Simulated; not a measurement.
Isolated molecules relaxed with PBE0-D4/def2-TZVP; ΔE leaves out vibrations. CCSD(T)/CBS is the MP2 limit (def2-TZVPP, def2-QZVPP) plus CCSD(T) − MP2 in def2-TZVPP, frozen cores. This one scheme is used for every species. Functionals use def2-TZVPP. One conformer a species, not always the lowest.

`CC1(F)C=N1` + H₂S → `CC1(S)C=N1` + H–F  (substitution at a C–F bond)

```json
{"level": "PBE", "ΔE (eV)": "0.04"}
{"level": "HF/def2-QZVPP", "ΔE (eV)": "0.27"}
```

(1) What does CCSD(T)/CBS give? (An estimate is asked.)

Largest T1 diagnostic among the species: 0.012.

Answers

(1) The program gave: -0.11 eV. The listed levels differ from it by 0.15, 0.38 eV.

The D4 term adds −0.11 eV with B3LYP and −0.06 eV with PBE0; it sums over pairs of atoms, weighted by their polarisabilities, and B3LYP, whose exchange is more repulsive, gets the larger term. In def2-TZVPP, CCSD(T) changes the Hartree–Fock value by −0.32 eV (the triples alone add −0.05 eV) and MP2 changes it by −0.47 eV.

B3LYP here is the variant with VWN-RPA as its local correlation; programs differ in this.

CCSD(T)/CBS has its own doubt, a few kJ/mol and more with outer-core shells, so smaller differences from it don't rank the levels.

Wall-clock times of runs on species here (2 to 10 atoms): PBE0-D4/def2-TZVPP single point (4 runs), 0.15 to 2.3 s each; CCSD(T)/def2-TZVPP single point (4 runs), 0.25 to 82 s each. They ran on 2 to 4 threads of Arm Neoverse V2 or Intel Xeon Platinum 8488C (where recorded). Some hosts were shared, and the program was a development build.
